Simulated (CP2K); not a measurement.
# H2S2 (SMILES SS) at r2SCAN/TZV2P-MOLOPT-SCAN-GTH (core potential)

What is the energy change on altering one bond length of H2S2 at r2SCAN/TZV2P-MOLOPT-SCAN-GTH (core potential)? 

The results are computed with CP2K 2026.2.

1 further run of the same task is left out (set aside as unsound or not needed).

## (1) The structure to begin with

H2S2 has 4 atoms, charge 0, and is taken as a singlet. As SMILES, `SS`. The coordinates come from a PBE0-D4/def2-TZVP relaxation.

Bond lengths: S1–S2 2.046 Å, S1–H3 1.347 Å, S2–H4 1.347 Å. Angles: S1–S2–H4 98.6°, S2–S1–H3 98.6°.

## (2) The energy at r2SCAN/TZV2P-MOLOPT-SCAN-GTH (core potential)

Contents of mol.inp:

```
&global
  project mol
  run_type ENERGY
  print_level MEDIUM
&end
&force_eval
  method QUICKSTEP
  &dft
    basis_set_file_name BASIS_MOLOPT_UZH
    potential_file_name POTENTIAL_UZH
    charge 0
    multiplicity 1
    # Quickstep
    &qs
      method GPW
      eps_default 1.0E-10
    &end
    &mgrid
      cutoff 550
      rel_cutoff 50
      ngrids 4
    &end
    # isolated system
    &poisson
      periodic NONE
      poisson_solver MULTIPOLE
    &end
    # self-consistent field
    &scf
      scf_guess ATOMIC
      eps_scf 1.0E-06
      max_scf 150
      added_mos 3
      &diagonalization
        algorithm STANDARD
      &end
      &mixing
        method PULAY_MIXING
        alpha 0.3
        nbuffer 4
      &end
    &end
    &xc
      &xc_functional
        &mgga_x_r2scan
        &end
        &mgga_c_r2scan
        &end
      &end
    &end
    &print
      &moments
        periodic F
        reference COM
        max_moment 1
      &end
      &mo ON
        energies T
        occupation_numbers T
        ndigits 6
        &each
          qs_scf 0
        &end
        add_last NUMERIC
      &end
      &hirshfeld OFF
      &end
    &end
  &end
  # structure
  &subsys
    &cell
      abc [angstrom] 8.4 9.5 8.9
      periodic NONE
    &end
    &coord
      S      0.784480    -0.789210     0.166690
      S      0.060220     1.121560     0.067360
      H     -0.225420    -1.352590     0.856880
      H     -0.619290     1.020250    -1.090950
    &end
    &topology
      &center_coordinates
      &end
    &end
    &kind S
      basis_set TZV2P-MOLOPT-SCAN-GTH-q6
      potential GTH-SCAN-q6
    &end
    &kind H
      basis_set TZV2P-MOLOPT-SCAN-GTH-q1
      potential GTH-SCAN-q1
    &end
  &end
&end
```

Started as:

```bash
OMP_NUM_THREADS=1 cp2k.psmp mol.inp > mol.out
```

Standard output:

```text
CP2K| version string:                                       CP2K version 2026.2
[...]
 GLOBAL| Method name                                                        CP2K
[...]
 GLOBAL| Run type                                                         ENERGY
[...]
 DFT| Spin restricted Kohn-Sham (RKS) calculation                            RKS
 DFT| Multiplicity                                                             1
[...]
 DFT| Charge                                                                   0
[...]
 FUNCTIONAL| MGGA_X_R2SCAN:
[...]
 FUNCTIONAL| MGGA_C_R2SCAN:
[...]
 QS| Method:                                                                 GPW
[...]
 QS| Density cutoff [a.u.]:                                                275.0
[...]
 QS| Relative density cutoff [a.u.]:                                        25.0
[...]
                             - Atoms:                                          4
[...]
                             - Spherical basis functions:                     86
[...]
 Number of electrons:                                                         14
[...]
     1 NoMix/Diag. 0.30E+00    1.7     0.93204973       -21.5187393602 -2.15E+01
[...]
    18 Pulay/Diag. 0.30E+00    2.0     0.00000048       -21.6074823976  2.37E-07
  *** SCF run converged in    18 steps ***
[...]
  Overlap energy of the core charge distribution:               0.00000013392485
  Self energy of the core charge distribution:                -52.08389139332122
  Core Hamiltonian energy:                                     11.79923112936764
  Hartree energy:                                              23.86760422418742
  Exchange-correlation energy:                                 -5.19042649177365
  Total energy:                                               -21.60748239761496
[...]
                     Mulliken Population Analysis
 #  Atom  Element  Kind  Atomic population                           Net charge
       1     S        1          6.043232                             -0.043232
       2     S        1          6.043997                             -0.043997
       3     H        2          0.956663                              0.043337
       4     H        2          0.956107                              0.043893
 # Total charge                             14.000000                  0.000000
[...]
  Dipole moment [Debye]
    X= -0.1060053E+01 Y= -0.4190700E+00 Z= -0.2946225E+00  Total=      1.1773421
 ENERGY| Total FORCE_EVAL ( QS ) energy [hartree]            -21.607482397614959
[...]
```

Run time: 37 s. Hardware: 1 thread of Arm Neoverse V1, shared host; peak memory 1.2 GiB.

## (3) The distorted shape, same level

Contents of calc.inp:

```
&GLOBAL
    PROJECT calc
    RUN_TYPE ENERGY
    PRINT_LEVEL MEDIUM
&END GLOBAL

&FORCE_EVAL
    METHOD Quickstep
    &DFT
        BASIS_SET_FILE_NAME BASIS_MOLOPT_UZH
        POTENTIAL_FILE_NAME POTENTIAL_UZH
        &QS
            METHOD GPW
            EPS_DEFAULT 1.0E-10
        &END QS
        &MGRID
            CUTOFF 550
            REL_CUTOFF 50
            NGRIDS 4
        &END MGRID
        &POISSON
            PERIODIC NONE
            POISSON_SOLVER MULTIPOLE
        &END POISSON
        &SCF
            SCF_GUESS ATOMIC
            EPS_SCF 1.0E-06
            MAX_SCF 30
            &OT
                MINIMIZER DIIS
                PRECONDITIONER FULL_ALL
            &END OT
            &OUTER_SCF
                EPS_SCF 1.0E-06
                MAX_SCF 8
            &END OUTER_SCF
        &END SCF
        &XC
            &XC_FUNCTIONAL
                &MGGA_X_R2SCAN
                &END MGGA_X_R2SCAN
                &MGGA_C_R2SCAN
                &END MGGA_C_R2SCAN
            &END XC_FUNCTIONAL
        &END XC
        &PRINT
            &MOMENTS
                PERIODIC F
                REFERENCE COM
                MAX_MOMENT 1
            &END MOMENTS
            &MO_CUBES
                NLUMO 1
                NHOMO -1
                WRITE_CUBE F
            &END MO_CUBES
            &HIRSHFELD OFF
            &END HIRSHFELD
        &END PRINT
    &END DFT
    &SUBSYS
        &CELL
            ABC 8.9 9.5 9.9
            PERIODIC NONE
        &END CELL
        &COORD
            S      5.423686     4.076305     5.697044
            S      4.699426     5.987075     5.597714
            H      4.413786     3.512925     6.387234
            H      3.476314     5.804718     3.512766
        &END COORD
        &KIND S
            BASIS_SET TZV2P-MOLOPT-SCAN-GTH-q6
            POTENTIAL GTH-SCAN-q6
        &END KIND
        &KIND H
            BASIS_SET TZV2P-MOLOPT-SCAN-GTH-q1
            POTENTIAL GTH-SCAN-q1
        &END KIND
    &END SUBSYS
&END FORCE_EVAL
```

Started as:

```bash
OMP_NUM_THREADS=1 cp2k.psmp -i calc.inp -o calc.out
```

Standard output:

```text
CP2K| version string:                                       CP2K version 2026.2
[...]
 GLOBAL| Method name                                                        CP2K
[...]
 GLOBAL| Run type                                                         ENERGY
[...]
 DFT| Spin restricted Kohn-Sham (RKS) calculation                            RKS
 DFT| Multiplicity                                                             1
[...]
 DFT| Charge                                                                   0
[...]
 FUNCTIONAL| MGGA_X_R2SCAN:
[...]
 FUNCTIONAL| MGGA_C_R2SCAN:
[...]
 QS| Method:                                                                 GPW
[...]
 QS| Density cutoff [a.u.]:                                                275.0
[...]
 QS| Relative density cutoff [a.u.]:                                        25.0
[...]
                             - Atoms:                                          4
[...]
                             - Spherical basis functions:                     86
[...]
 Number of electrons:                                                         14
[...]
     1 OT DIIS     0.15E+00    2.3     0.13492366       -20.2704099976 -2.03E+01
[...]
    27 OT DIIS     0.15E+00    2.6     0.00000085       -21.4922216841 -6.56E-11
  *** SCF run converged in    27 steps ***
[...]
  Overlap energy of the core charge distribution:               0.00000006712376
  Self energy of the core charge distribution:                -52.08389139332122
  Core Hamiltonian energy:                                     11.51568951413140
  Hartree energy:                                              24.10478676319775
  Exchange-correlation energy:                                 -5.02880663520324
  Total energy:                                               -21.49222168407154
[...]
                     Mulliken Population Analysis
 #  Atom  Element  Kind  Atomic population                           Net charge
       1     S        1          5.913017                              0.086983
       2     S        1          6.115607                             -0.115607
       3     H        2          0.962506                              0.037494
       4     H        2          1.008871                             -0.008871
 # Total charge                             14.000000                 -0.000000
[...]
  Dipole moment [Debye]
    X= -0.3271445E+00 Y= -0.1237598E+01 Z=  0.4912201E+00  Total=      1.3711195
[...]
 HOMO - LUMO gap [eV] :    1.889527
 ENERGY| Total FORCE_EVAL ( QS ) energy [hartree]            -21.492221684071545
[...]
```

Wall time 73 s (1 thread of Arm Neoverse V1, shared host); peak memory 1 GiB.

## (4) Results

Level: r2SCAN/TZV2P-MOLOPT-SCAN-GTH (core potential).

| quantity | value |
| --- | --- |
| first shape: total energy | -21.60748 Eh |
| first shape: dipole moment | 1.18 D |
| first shape: HOMO energy | -6.48 eV |
| first shape: LUMO energy | -1.66 eV |
| first shape: HOMO–LUMO gap | 4.83 eV |
| distorted shape: total energy | -21.49222 Eh |
| distorted shape: dipole moment | 1.37 D |
| distorted shape: HOMO energy | -6.42 eV |
| distorted shape: LUMO energy | -4.53 eV |
| distorted shape: HOMO–LUMO gap | 1.89 eV |
| energy change with the S2–H4 bond stretched from 1.347 to 2.424 Å | 3.136 eV |

What this shows: One bond (distorted shape) is far stretched, which a spin-restricted single reference describes badly; a broken-symmetry solution may lie lower. With the S2–H4 bond stretched from 1.347 to 2.424 Å the energy rises by 3.14 eV (72 kcal/mol). The first shape isn't relaxed at this level, so the change isn't measured from a minimum. A restricted reference can't describe the breaking bond well at this length.
